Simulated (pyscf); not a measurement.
Elementary routes open to H₃Ge–AsH₂ in the gas phase (singlet surface):
A. AsH₃ + GeH₂ [singlet] (As–Ge, Ge–H broken; As–H formed)
B. H₂Ge=AsH + H₂ (As–H, Ge–H broken; H–H formed)

PySCF, gas phase, ωB97X-D3(BJ)/def2-SVP geometries.

### Question
Rank the routes by free-energy barrier at 600 K, lowest first, for ωB97M-D3(BJ)/def2-TZVP energies (ideal gas, 1 atm, RRHO with modes under 100 cm⁻¹ raised to 100, one conformer, R ln 2 for chiral ones without a mode under 150 cm⁻¹).

### Answer
A (49.3 kcal/mol), B (64.9 kcal/mol)

Route A is the fastest of these, ahead of the next by 15.6 kcal/mol. The most stable products are those of B (ΔG = +13.1 kcal/mol), whose barrier is 15.6 kcal/mol higher: the kinetic and the thermodynamic product differ. At 1200 K A is still the fastest. A: On the product side the descent ends in an adduct with a As–Ge contact, 8.7 kcal/mol under the separated species and 8.7 kcal/mol under the saddle at ωB97X-D3(BJ)/def2-TZVP. Only these routes are compared; each barrier is that of the saddle found, and lower ones may exist. A saddle for swapping H atoms between Ge and As, which gives back the same molecule and isn't ranked here, has a closed-shell reference that is unstable to symmetry breaking. Elements up to Kr have no core potential and no relativistic terms here.
